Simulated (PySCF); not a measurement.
# One shape, several levels: C2H2N2S (SMILES c1ncsn1)

Wanted: a comparison of 6 runs (HF/STO-3G, HF/def2-SVP, B2PLYP/STO-3G, B3LYP/6-31G*, PBE0/def2-SVP, CAM-B3LYP/6-311+G**) of C2H2N2S. 

The results are computed with PySCF 2.14.0.

1 further run of the same task is left out (set aside as unsound or not needed).

**1. Starting point**

C2H2N2S: 7 atoms, total charge 0, spin state singlet. As SMILES, `c1ncsn1`. The coordinates come from a GFN2-xTB relaxation.

Bond lengths: C1–N2 1.345 Å, N2–C3 1.290 Å, C3–S4 1.731 Å, C1–N5 1.303 Å, S4–N5 1.629 Å, C1–H6 1.074 Å, C3–H7 1.070 Å. Angles: C1–N2–C3 109.1°, N2–C1–N5 118.5°, N2–C3–S4 112.0°, C3–S4–N5 90.7°, C1–N5–S4 109.6°, N2–C1–H6 120.7°, N5–C1–H6 120.8°, N2–C3–H7 124.7°, S4–C3–H7 123.2°.

**2. Energy and forces at HF/STO-3G (run 1)**

File mol.xyz:

```xyz
7
C2H2N2S
C     -0.504350     0.880340     0.312680
N      0.334000     0.013070     0.907970
C      0.663290    -0.904110     0.062900
S     -0.087800    -0.666760    -1.478600
N     -0.830250     0.675820    -0.932190
H     -0.896470     1.722480     0.852000
H      1.321580    -1.720830     0.275230
```

File job.py:

```python
from pyscf import gto

mol = gto.Mole()
mol.atom = 'mol.xyz'
mol.charge = 0
mol.spin = 0
mol.max_memory = 1860
mol.verbose = 3
mol.basis = 'sto-3g'
mol.build()

myscf = mol.RHF()
myscf.conv_tol = 1e-10
myscf.kernel()
if not myscf.converged:
    myscf = myscf.newton().run(myscf.mo_coeff, myscf.mo_occ)

energy = myscf.e_tot
print('E(%s) = %.9f' % ('HF', energy))
grad = myscf.nuc_grad_method().kernel()
myscf.analyze()
```

Command:

```console
$ OMP_NUM_THREADS=1 python job.py
```

Log:

```text
converged SCF energy = -576.590772438889
E(HF) = -576.590772439
--------------- RHF gradients ---------------
         x                y                z
0 C     0.0402837109    -0.0402751809     0.0311127330
1 N    -0.0467281461     0.0353259988    -0.0574112665
2 C     0.0039718827     0.0056775427     0.0210523770
3 S    -0.0293531780     0.0511464718     0.0181871651
4 N     0.0359245413    -0.0529854974    -0.0042105014
5 H     0.0036006144    -0.0079877286    -0.0053299822
6 H    -0.0076994253     0.0090983936    -0.0034005252
----------------------------------------------
**** MO energy ****
MO #1   energy= -90.8859752012425  occ= 2
MO #2   energy= -15.3577507286546  occ= 2
MO #3   energy= -15.3464490677669  occ= 2
MO #4   energy= -11.1030669149196  occ= 2
MO #5   energy= -11.0949858725458  occ= 2
MO #6   energy= -8.77603618308091  occ= 2
MO #7   energy= -6.40779498982815  occ= 2
MO #8   energy= -6.40617096452269  occ= 2
MO #9   energy= -6.40348815531598  occ= 2
MO #10  energy= -1.30485211780025  occ= 2
MO #11  energy= -1.1281491215482   occ= 2
MO #12  energy= -0.980277885085993 occ= 2
MO #13  energy= -0.771735590150198 occ= 2
MO #14  energy= -0.740410410118221 occ= 2
MO #15  energy= -0.637793152099223 occ= 2
MO #16  energy= -0.558460520660029 occ= 2
MO #17  energy= -0.544631390527994 occ= 2
MO #18  energy= -0.458463199978425 occ= 2
MO #19  energy= -0.384266231378583 occ= 2
MO #20  energy= -0.356934246352721 occ= 2
MO #21  energy= -0.347345352570249 occ= 2
MO #22  energy= -0.314751254589203 occ= 2
MO #23  energy= 0.219384806948673  occ= 0
MO #24  energy= 0.362170408534197  occ= 0
MO #25  energy= 0.398221496005183  occ= 0
MO #26  energy= 0.507251264145649  occ= 0
MO #27  energy= 0.641645553340833  occ= 0
MO #28  energy= 0.766197946470425  occ= 0
MO #29  energy= 0.824297773991338  occ= 0
MO #30  energy= 0.881066400174668  occ= 0
MO #31  energy= 0.992981639885682  occ= 0
 ** Mulliken atomic charges  **
charge of    0C =      0.04221
charge of    1N =     -0.18459
charge of    2C =     -0.07890
charge of    3S =      0.37841
charge of    4N =     -0.27596
charge of    5H =      0.05713
charge of    6H =      0.06170
Dipole moment(X, Y, Z, Debye):  0.75482, -1.50289, -0.81367
```

Wall time 3.3 s (1 thread of Intel Xeon at 2.70GHz, shared host); peak memory 0.12 GiB.

**3. Energy and gradient at HF/def2-SVP (run 2)**

File geometry.xyz:

```xyz
7

C     -0.504350     0.880340     0.312680
N      0.334000     0.013070     0.907970
C      0.663290    -0.904110     0.062900
S     -0.087800    -0.666760    -1.478600
N     -0.830250     0.675820    -0.932190
H     -0.896470     1.722480     0.852000
H      1.321580    -1.720830     0.275230
```

File job.py:

```python
import pyscf.grad
from pyscf import gto

system = gto.M(
    atom='geometry.xyz',
    basis='def2-svp',
    verbose=4,
    max_memory=1860,
    charge=0,
)

mf = system.RHF()
mf.conv_tol = 1e-10
mf.kernel()
if not mf.converged:
    mf = mf.newton().run(mf.mo_coeff, mf.mo_occ)

energy = mf.e_tot
print('Final energy', energy)
grad = mf.Gradients().kernel()
dip = mf.dip_moment()
pop, q = mf.mulliken_pop()
```

Command:

```console
$ OMP_NUM_THREADS=1 python job.py
```

Log:

```text
PySCF version 2.14.0

[... 69 lines left out ...]
converged SCF energy = -583.024659814821
Final energy -583.0246598148212
[... 13 lines left out ...]
Dipole moment(X, Y, Z, Debye):  1.02715, -1.49800, -0.08422
[... 92 lines left out ...]
charge of    6H =      0.09199
```

Wall time 8.7 s (1 thread of Intel Xeon at 2.70GHz, shared host); peak memory 0.17 GiB.

Run 3 isn't shown in full; the table further down has it.

**4. Energy and gradient at B3LYP/6-31G(d) (spherical functions) (run 4)**

File run.py:

```python
import pyscf.grad
from pyscf import gto, dft

system = gto.M(
    atom='''
C   -0.504350   0.880340   0.312680
N    0.334000   0.013070   0.907970
C    0.663290  -0.904110   0.062900
S   -0.087800  -0.666760  -1.478600
N   -0.830250   0.675820  -0.932190
H   -0.896470   1.722480   0.852000
H    1.321580  -1.720830   0.275230
''',
    basis='6-31g*',
    max_memory=1860,
    verbose=4,
)

calc0 = dft.RKS(system, xc='b3lyp')
calc0.grids.level = 5
calc0.conv_tol = 1e-10
calc0.kernel()
if not calc0.converged:
    calc0 = calc0.newton().run(calc0.mo_coeff, calc0.mo_occ)

etot = calc0.e_tot
print('E(%s) = %.9f' % ('B3LYP', etot))
grad = calc0.Gradients().kernel()
calc0.analyze()
```

Command:

```console
$ OMP_NUM_THREADS=1 python run.py
```

Log:

```text
PySCF version 2.14.0

[... 99 lines left out ...]
Two-electron Energy =                  424.585476761175869
[... 11 lines left out ...]
MO #8   energy= -5.96417690564854  occ= 2
[... 9 lines left out ...]
MO #18  energy= -0.39862861363043  occ= 2
[... 9 lines left out ...]
MO #28  energy= 0.160651270531934  occ= 0
[... 9 lines left out ...]
MO #38  energy= 0.563896813136486  occ= 0
[... 9 lines left out ...]
MO #48  energy= 0.841875180665924  occ= 0
[... 9 lines left out ...]
MO #58  energy= 1.40162226917228   occ= 0
[... 9 lines left out ...]
MO #68  energy= 2.23360898904895   occ= 0
[... 9 lines left out ...]
MO #78  energy= 3.00535074762115   occ= 0
[... 88 lines left out ...]
Dipole moment(X, Y, Z, Debye):  0.83427, -1.25659, -0.14271
```

It took 41 s on 1 thread of Intel Xeon at 2.70GHz, shared host; peak memory 0.77 GiB.

Run 5 isn't shown in full; the table further down has it.

**5. Energy and forces at CAM-B3LYP/6-311+G(d,p) (run 6)**

File run.py:

```python
from pyscf import gto, dft

molecule = gto.M(
    atom='''
C   -0.504350   0.880340   0.312680
N    0.334000   0.013070   0.907970
C    0.663290  -0.904110   0.062900
S   -0.087800  -0.666760  -1.478600
N   -0.830250   0.675820  -0.932190
H   -0.896470   1.722480   0.852000
H    1.321580  -1.720830   0.275230
''',
    max_memory=1860,
    basis='6-311+g**',
    verbose=4,
    spin=0,
)

mf = dft.RKS(molecule)
mf.xc = 'cam-b3lyp'
mf.conv_tol = 1e-10
mf.grids.level = 5
mf.kernel()
if not mf.converged:
    mf = mf.newton().run(mf.mo_coeff, mf.mo_occ)

etot = mf.e_tot
print('Final energy', etot)
grad = mf.nuc_grad_method().kernel()
mf.analyze()
```

Command:

```console
$ OMP_NUM_THREADS=1 python run.py
```

Log:

```text
PySCF version 2.14.0

[... 80 lines left out ...]
Final energy -585.0659048905595
[... 33 lines left out ...]
MO #11  energy= -0.984971404763937 occ= 2
[... 16 lines left out ...]
MO #28  energy= 0.0565732205279174 occ= 0
[... 16 lines left out ...]
MO #45  energy= 0.259403747641686  occ= 0
[... 16 lines left out ...]
MO #62  energy= 0.742244261425082  occ= 0
[... 16 lines left out ...]
MO #79  energy= 1.27749921395183   occ= 0
[... 16 lines left out ...]
MO #96  energy= 2.21709489454239   occ= 0
[... 16 lines left out ...]
MO #113 energy= 3.57210289521657   occ= 0
[... 16 lines left out ...]
MO #130 energy= 189.095409704416   occ= 0
[... 140 lines left out ...]
Dipole moment(X, Y, Z, Debye):  0.89203, -1.41421, -0.28469
```

It took 2.1 min on 1 thread of Intel Xeon at 2.70GHz, shared host; peak memory 1.4 GiB.

**6. All runs side by side**

| run | level | task | frozen core orbitals | energy (Eh) | dipole moment (D) | HOMO energy (eV) | LUMO energy (eV) | wall time |
| --- | --- | --- | --- | --- | --- | --- | --- | --- |
| 1 | HF/STO-3G | gradient | – | -576.590772 | 1.87 | -8.56 | 5.97 | 3.3 s |
| 2 | HF/def2-SVP | gradient | – | -583.024660 | 1.82 | -10.45 | 2.45 | 8.7 s |
| 3 | B2PLYP/STO-3G | energy | 9 | -577.841744 | 1.93 | -7.00 | 3.22 | 13 s |
| 4 | B3LYP/6-31G* (spherical functions) | gradient | – | -585.077263 | 1.52 | -7.74 | -1.31 | 41 s |
| 5 | PBE0/def2-SVP | gradient | – | -584.473529 | 1.57 | -8.19 | -1.32 | 42 s |
| 6 | CAM-B3LYP/6-311+G** | gradient | – | -585.065905 | 1.70 | -9.52 | -0.41 | 2.1 min |

**7. Summary of results**

| quantity | value |
| --- | --- |
| run 6: total energy | -585.06590 Eh |
| run 6: dipole moment | 1.70 D |
| run 6: HOMO energy | -9.52 eV |
| run 6: LUMO energy | -0.41 eV |
| run 6: HOMO–LUMO gap | 9.11 eV |
| run 6: largest force on an atom | 1.194 eV/Å |

**Reading.** The dipole moment (its size) runs from 1.52 D (B3LYP/6-31G*) to 1.93 D (B2PLYP/STO-3G). The two ends differ in method and basis. A double hybrid's value is that of its SCF part. The HOMO–LUMO gap runs from 6.43 eV (B3LYP/6-31G*) to 14.53 eV (HF/STO-3G). Totals of different functionals can't be ranked against each other. In runs 1, 3 the basis is minimal, so the values are rough. All runs together took 3.9 min, the longest 2.1 min.
